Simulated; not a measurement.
Compare A (`CC(=N)C=O`) with its isomer B (`CC(O)C#N`).

Calculated with an electronic-structure code (gas phase, PBE0-D4/def2-TZVP geometries, no zero-point term in ΔE). CCSD(T)/CBS is the MP2 limit (def2-TZVPP, def2-QZVPP) plus CCSD(T) − MP2 in def2-TZVPP, frozen cores. DFT in def2-TZVPP. B3LYP here is the variant with VWN-RPA as its local correlation; programs differ in this. One conformer a species, not always the lowest.

(1) Which isomer does CCSD(T)/CBS put lower? Give the gap. (An estimate is asked.)

(2) Give E(B) − E(A) in kcal/mol with B3LYP, PBE0-D4, CCSD/def2-TZVPP, PBE-D4, MP2/def2-TZVPP, HF/def2-TZVPP, CCSD(T)/def2-TZVPP. (Best estimate.)

(3) Does the order hold for the free energy at 298.15 K (harmonic terms from PBE0-D4)? (Best estimate.)

Largest T1 diagnostic: 0.014.

## Answers

(1) The calculation gave: B, by 6.9 kcal/mol.

(2) The calculation gave: B3LYP -3.7, PBE0-D4 -3.3, CCSD/def2-TZVPP -8.1, PBE-D4 -1.3, MP2/def2-TZVPP -9.8, HF/def2-TZVPP -8.3, CCSD(T)/def2-TZVPP -7.1. None reverses the order clearly.

(3) Computed: Yes: G(B) − G(A) = -6.3 kcal/mol, for one conformer each.

From PBE to PBE0 (25 % exact exchange), in def2-TZVPP and without D4, E(B) − E(A) moves by −1.9 kcal/mol. At CCSD(T), def2-SVP lies +3.2 kcal/mol from the extrapolated value and def2-TZVPP −0.2 kcal/mol.

Wall-clock times of runs on species here (10 atoms): PBE-D4/def2-TZVPP single point (2 runs), 2.8 to 3.3 s each; CCSD(T)/def2-SVP single point (2 runs), 6.5 to 7.5 s each; MP2/def2-QZVPP single point (2 runs), 30 to 36 s each; PBE0-D4/def2-TZVP vibrational analysis (2 runs), 2.7 to 3 min each. They ran on 2 threads of Arm Neoverse V1 or Intel Xeon 6975P-C. The hosts were shared with other jobs. The program was a development build.
